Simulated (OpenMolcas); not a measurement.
# C2H8Si (dimethylsilane), step by step

Wanted: the energy (HF/ANO-R0), then a single-point energy (CASSCF(2,2)/ANO-R1), then the energy along one coordinate (CASPT2(2,2)/ANO-R1), then the energy along one coordinate (SC-NEVPT2(2,2)/ANO-R1), then an energy scan (MC-PDFT[tPBE](2,2)/ANO-R1) of C2H8Si (dimethylsilane). 

The calculation is run with OpenMolcas 26.06.

### Step 1. The molecule

The species is C2H8Si (11 atoms), meant as a singlet with charge 0. As SMILES, `C[SiH2]C`. Geometry: relaxed at PBE0-D4/def2-TZVP.

Bond lengths: C1–Si2 1.872 Å, Si2–C3 1.872 Å, C1–H4 1.092 Å, C1–H5 1.093 Å, C1–H6 1.093 Å, Si2–H7 1.491 Å, Si2–H8 1.491 Å, C3–H9 1.093 Å, C3–H10 1.092 Å, C3–H11 1.093 Å. Some angles: C1–Si2–C3 111.5°, C1–Si2–H7 109.5°, C1–Si2–H8 109.5°, C3–Si2–H7 109.5°, C3–Si2–H8 109.5°, Si2–C1–H4 111.0°, Si2–C1–H5 110.9°, Si2–C1–H6 110.9°, Si2–C3–H9 110.9°, Si2–C3–H10 111.0°.

### Step 2. A single-point energy at HF/ANO-R0 (sfX2C) (run 1)

coord.xyz reads:

```xyz
11

C     -1.050200     0.967200    -0.661200
Si    -0.309200    -0.653200    -0.087600
C      1.346600    -0.392300     0.745700
H     -2.015800     0.806900    -1.146100
H     -0.391700     1.464600    -1.377800
H     -1.204900     1.644900     0.182100
H     -0.139900    -1.564200    -1.256100
H     -1.245100    -1.319300     0.863300
H      2.058200     0.075200     0.060400
H      1.772600    -1.342000     1.077400
H      1.244800     0.255200     1.620300
```

step1.input reads:

```
&GATEWAY
  Coord
  coord.xyz
  Basis
  ANO-R0
  Group
  NoSym

&SEWARD

&SCF
  PrOrbitals
  0

&LOCALISATION
  Occupied
  Freeze
  Pipek-Mezey

&LOCALISATION
  FileOrb
  $Project.LocOrb
  Virtual
  Pipek-Mezey
```

Command:

```
$ export MOLCAS_MEM=1860
$ pymolcas step1.input > step1.log
```

Output:

```text
--- Start Module: gateway ---
[...]
--- Stop Module: gateway /rc=_RC_ALL_IS_WELL_ ---
[...]
      Basis functions           27
[...]
       Convergence after   9 Iterations
[...]
::    Total SCF energy                               -369.2845740252
[...]
      Total spin, S                                     0.0000000000
[...]
      Total electronic charge=   34.000000
      Total            charge=   -0.000000
[...]
      Dipole Moment (debye):
      Origin of the operator (angstrom)=   -0.0835   -0.1891   -0.0235
                   X=  6.0761E-01               Y=  1.2504E+00               Z=  1.7241E-01           Total=  1.4008E+00
      Quadrupole Moment (debye*angstrom):
[...]
--- Start Module: localisation ---
[...]
--- Stop Module: localisation /rc=_RC_ALL_IS_WELL_ ---
--- Start Module: localisation ---
[...]
--- Stop Module: localisation /rc=_RC_ALL_IS_WELL_ ---
[...]
```

It took 2.8 s on 1 thread of Arm Neoverse V1, shared host; peak memory 0.38 GiB.

### Step 3. The energy at CASSCF(2,2)/ANO-R1 (sfX2C, RICD fitting) (run 2)

coord.xyz is that of step 2.

step2.inp reads:

```
* C2H8Si CASSCF

&gateway
  coord=coord.xyz
  basis=ANO-R0
  group=NoSym

&seward

&rasscf
  fileorb=$CurrDir/step1.LocOrb
  alter=2
  1 15 17
  1 18 25
  spin=1
  nactel=2 0 0
  inactive=16
  ras2=2
  orblisting=Nothing
>>> COPY $Project.RunFile RUNFIL1
>>> COPY $Project.RasOrb INPORB

&gateway
  coord=coord.xyz
  basis=ANO-R1
  group=NoSym
  ricd

&seward
>>> COPY $Project.RunFile RUNFIL2

&expbas

&rasscf
  fileorb=$Project.ExpOrb
  spin=1
  nactel=2 0 0
  inactive=16
  ras2=2
  orblisting=Nothing
```

Command:

```
$ export MOLCAS_MEM=1860
$ pymolcas step2.inp > step2.log
```

Output:

```text
--- Start Module: gateway ---
[...]
--- Stop Module: gateway /rc=_RC_ALL_IS_WELL_ ---
[...]
      Basis functions           27
[...]
      Number of active orbitals                  2
[...]
      Spin quantum number                      0.0
[...]
      Active orbitals                            2
[...]
      Number of CSFs                             3
[...]
      Number of root(s) required                 1
[...]
      Convergence after 11 iterations
[...]
      printout of CI-coefficients larger than  0.05 for root  1
      energy=    -369.296281
      conf/sym  11     Coeff  Weight
             1  20   0.99490 0.98982
             3  02  -0.10088 0.01018
      Natural orbitals and occupation numbers for root  1
      sym 1:   1.979648   0.020352
      ************************************************************************************************************************
      *                                                    Final results                                                     *
[...]
::    RASSCF root number  1 Total energy:   -369.29628098
[...]
      Basis functions           86
[...]
--- Start Module: expbas ---
[...]
--- Stop Module: expbas /rc=_RC_ALL_IS_WELL_ ---
--- Start Module: rasscf ---
[...]
      Convergence after 13 iterations
[...]
      Natural orbitals and occupation numbers for root  1
      sym 1:   1.984457   0.015543
      ************************************************************************************************************************
      *                                                    Final results                                                     *
[...]
::    RASSCF root number  1 Total energy:   -370.01997767
[...]
      Total electronic charge=   34.000000
      Total            charge=   -0.000000
[...]
      Dipole Moment (debye):
      Origin of the operator (angstrom)=   -0.0835   -0.1891   -0.0235
                   X=  2.8914E-01               Y=  7.1003E-01               Z=  6.8844E-02           Total=  7.6973E-01
      Quadrupole Moment (debye*angstrom):
[...]
--- Stop Module: rasscf /rc=_RC_ALL_IS_WELL_ ---
[...]
```

It took 9 s on 1 thread of Arm Neoverse V1, shared host; peak memory 0.38 GiB.

### Step 4. The energy along one coordinate at CASPT2(2,2)/ANO-R1 (sfX2C, RICD fitting, ipea shift 0.25 Eh, pt2 variant SS) (run 3)

step3.inp reads:

```
>>> COPY $CurrDir/step2.RasOrb $Project.RasOrb
>>> ForEach K in (1, 2, 3, 4, 5, 6, 7, 8, 9)
&GATEWAY
Coord=$CurrDir/point$K.xyz
Basis=ANO-R1
Group=NoSym
RICD
&SEWARD
&RASSCF
FileOrb=$Project.RasOrb
Spin=1
Nactel=2 0 0
Inactive=16
Ras2=2
OrbListing=Nothing
&CASPT2
Imaginary=0.2
Frozen=7
>>> EndDo
```

Command:

```
$ export MOLCAS_MEM=1860
$ pymolcas step3.inp > step3.log
```

Output, shortened:

```text
[...]
      Basis functions           86
[...]
      Number of active orbitals                  2
[...]
      Spin quantum number                      0.0
[...]
      Active orbitals                            2
[...]
      Number of CSFs                             3
[...]
      Number of root(s) required                 1
[...]
      Convergence after 10 iterations
[...]
      Natural orbitals and occupation numbers for root  1
      sym 1:   1.990132   0.009868
      ************************************************************************************************************************
      *                                                    Final results                                                     *
[...]
::    RASSCF root number  1 Total energy:   -369.99781271
[...]
      E2 (Variational):          -0.3986927354
[...]
::    CASPT2 Root  1     Total energy:   -370.39650545
[...]
      Convergence after  9 iterations
[...]
      Natural orbitals and occupation numbers for root  1
      sym 1:   1.984450   0.015550
      ************************************************************************************************************************
      *                                                    Final results                                                     *
[...]
      Convergence after 10 iterations
[...]
      Natural orbitals and occupation numbers for root  1
      sym 1:   1.705783   0.294217
      ************************************************************************************************************************
      *                                                    Final results                                                     *
[...]
      Convergence after  9 iterations
[...]
      Natural orbitals and occupation numbers for root  1
      sym 1:   1.431595   0.568405
      ************************************************************************************************************************
      *                                                    Final results                                                     *
[...]
      Convergence after  8 iterations
[...]
::    RASSCF root number  1 Total energy:   -369.88539518
[...]
::    CASPT2 Root  1     Total energy:   -370.26169558
[...]
      Convergence after  7 iterations
[...]
::    RASSCF root number  1 Total energy:   -369.88428282
[...]
      E2 (Variational):          -0.3756715036
[...]
::    CASPT2 Root  1     Total energy:   -370.25995433
[...]
```

Wall time 56 s (1 thread of Arm Neoverse V1, shared host); peak memory 0.086 GiB.

The scan, from its lowest point:

| Si2–C1 (Å) | energy (kJ/mol) |
| --- | --- |
| 1.685 | 50.2 |
| 1.872 | 0.0 |
| 2.059 | 19.7 |
| 2.340 | 97.8 |
| 2.714 | 212.1 |
| 3.182 | 317.8 |
| 3.744 | 380.6 |
| 4.492 | 404.2 |
| 5.616 | 408.7 |

### Step 5. An energy scan at SC-NEVPT2(2,2)/ANO-R1 (sfX2C, RICD fitting, pt2 variant SC-NEVPT2) (run 4)

step4.inp reads:

```
* C2H8Si NEVPT2
>>> EXPORT MOLCAS_PRINT=2
>>> COPY $CurrDir/step2.RasOrb $Project.RasOrb
>>> ForEach K in (1, 2, 3, 4, 5, 6, 7, 8, 9)

&GATEWAY
  Coord=$CurrDir/point$K.xyz
  Basis=ANO-R1
  Group=NoSym
  RICD

&SEWARD

&RASSCF
  FileOrb=$Project.RasOrb
  Spin=1
  Nactel=2 0 0
  Inactive=16
  Ras2=2
  OrbListing=Nothing

&CASPT2
  SC-NEVPT2
  Frozen=7
>>> EndDo
```

Command:

```
$ export MOLCAS_MEM=1860
$ pymolcas step4.inp > step4.log
```

Output, shortened:

```text
[...]
      Basis functions           86
[...]
      Number of active orbitals                  2
[...]
      Spin quantum number                      0.0
[...]
      Active orbitals                            2
[...]
      Number of CSFs                             3
[...]
      Number of root(s) required                 1
[...]
      Convergence after 10 iterations
[...]
      Natural orbitals and occupation numbers for root  1
      sym 1:   1.990132   0.009868
      ************************************************************************************************************************
      *                                                    Final results                                                     *
[...]
::    RASSCF root number  1 Total energy:   -369.99781271
[...]
      E2 (Variational):          -0.3948171670
[...]
::    SC-NEVPT2 Root  1     Total energy:   -370.39255543
[...]
      Convergence after  9 iterations
[...]
      Natural orbitals and occupation numbers for root  1
      sym 1:   1.984450   0.015550
      ************************************************************************************************************************
      *                                                    Final results                                                     *
[...]
      Convergence after 10 iterations
[...]
      Natural orbitals and occupation numbers for root  1
      sym 1:   1.705783   0.294217
      ************************************************************************************************************************
      *                                                    Final results                                                     *
[...]
      Convergence after  9 iterations
[...]
      Natural orbitals and occupation numbers for root  1
      sym 1:   1.431595   0.568405
      ************************************************************************************************************************
      *                                                    Final results                                                     *
[...]
      Convergence after  8 iterations
[...]
::    RASSCF root number  1 Total energy:   -369.88539518
[...]
::    SC-NEVPT2 Root  1     Total energy:   -370.25860794
[...]
      Convergence after  7 iterations
[...]
::    RASSCF root number  1 Total energy:   -369.88428282
[...]
      E2 (Variational):          -0.3726530969
[...]
::    SC-NEVPT2 Root  1     Total energy:   -370.25693592
[...]
```

Wall time 54 s (1 thread of Arm Neoverse V1, shared host); peak memory 0.086 GiB.

The scan, from its lowest point:

| Si2–C1 (Å) | energy (kJ/mol) |
| --- | --- |
| 1.685 | 52.4 |
| 1.872 | 0.0 |
| 2.059 | 17.5 |
| 2.340 | 93.5 |
| 2.714 | 208.2 |
| 3.182 | 316.8 |
| 3.744 | 381.0 |
| 4.492 | 404.1 |
| 5.616 | 408.5 |

### Step 6. An energy scan at MC-PDFT[tPBE](2,2)/ANO-R1 (sfX2C, RICD fitting) (run 5)

step5.inp reads:

```
* C2H8Si MC-PDFT
>>> EXPORT MOLCAS_PRINT=2
>>> COPY $CurrDir/step2.RasOrb $Project.RasOrb
>>> ForEach K in (1, 2, 3, 4, 5, 6, 7, 8, 9)

&GATEWAY
 Coord=$CurrDir/point$K.xyz
 Basis=ANO-R1
 Group=NoSym
 RICD

&SEWARD

&RASSCF
 FileOrb=$Project.RasOrb
 Spin=1
 Nactel=2 0 0
 Inactive=16
 Ras2=2
 OrbListing=Nothing

&MCPDFT
 KSDFT=T:PBE
>>> EndDo
```

Command:

```
$ export MOLCAS_MEM=1860
$ pymolcas step5.inp > step5.log
```

Output, shortened:

```text
--- Start Module: gateway ---
[...]
      Basis functions           86
[...]
      Number of active orbitals                  2
[...]
      Spin quantum number                      0.0
[...]
      Active orbitals                            2
[...]
      Number of CSFs                             3
[...]
      Number of root(s) required                 1
[...]
      Convergence after 10 iterations
[...]
      Natural orbitals and occupation numbers for root  1
      sym 1:   1.990132   0.009868
      ************************************************************************************************************************
      *                                                    Final results                                                     *
[...]
::    RASSCF root number  1 Total energy:   -369.99781271
[...]
::    MCPDFT root number  1 Total energy:   -370.88518153
[...]
      Convergence after  9 iterations
[...]
      Natural orbitals and occupation numbers for root  1
      sym 1:   1.984450   0.015550
      ************************************************************************************************************************
      *                                                    Final results                                                     *
[...]
      Convergence after 10 iterations
[...]
      Natural orbitals and occupation numbers for root  1
      sym 1:   1.705783   0.294217
      ************************************************************************************************************************
      *                                                    Final results                                                     *
[...]
      Convergence after  9 iterations
[...]
      Natural orbitals and occupation numbers for root  1
      sym 1:   1.431595   0.568405
      ************************************************************************************************************************
      *                                                    Final results                                                     *
[...]
      Convergence after  8 iterations
[...]
::    RASSCF root number  1 Total energy:   -369.88539518
[...]
::    MCPDFT root number  1 Total energy:   -370.73843705
[...]
      Convergence after  7 iterations
[...]
::    RASSCF root number  1 Total energy:   -369.88428282
[...]
      Total electronic charge=   34.000000
      Total            charge=   -0.000000
[...]
::    MCPDFT root number  1 Total energy:   -370.73697232
[...]
```

It took 66 s on 1 thread of Arm Neoverse V1, shared host; peak memory 0.086 GiB.

The scan, from its lowest point:

| Si2–C1 (Å) | energy (kJ/mol) |
| --- | --- |
| 1.685 | 46.9 |
| 1.872 | 0.0 |
| 2.059 | 20.7 |
| 2.340 | 99.1 |
| 2.714 | 216.7 |
| 3.182 | 332.3 |
| 3.744 | 405.6 |
| 4.492 | 432.2 |
| 5.616 | 436.0 |

### Step 7. Results

| quantity | value |
| --- | --- |
| run 1, HF/ANO-R0: total energy | -369.28457 Eh |
| run 1, HF/ANO-R0: dipole moment | 1.40 D |
| run 1, HF/ANO-R0: HOMO energy | -13.51 eV |
| run 1, HF/ANO-R0: LUMO energy | 3.83 eV |
| run 1, HF/ANO-R0: HOMO–LUMO gap | 17.34 eV |
| run 2, CASSCF(2,2)/ANO-R1: total energy | -370.01998 Eh |
| run 2, CASSCF(2,2)/ANO-R1: dipole moment (CASSCF density) | 0.77 D |
| run 3, CASPT2(2,2)/ANO-R1: lowest energy of the scan | -370.41563 Eh |
| run 4, SC-NEVPT2(2,2)/ANO-R1: lowest energy of the scan | -370.41251 Eh |
| run 5, MC-PDFT[tPBE](2,2)/ANO-R1: lowest energy of the scan | -370.90304 Eh |

Mulliken charges (run 2, CASSCF(2,2)/ANO-R1) run from -0.23 on C3 to +0.07 on Si2.
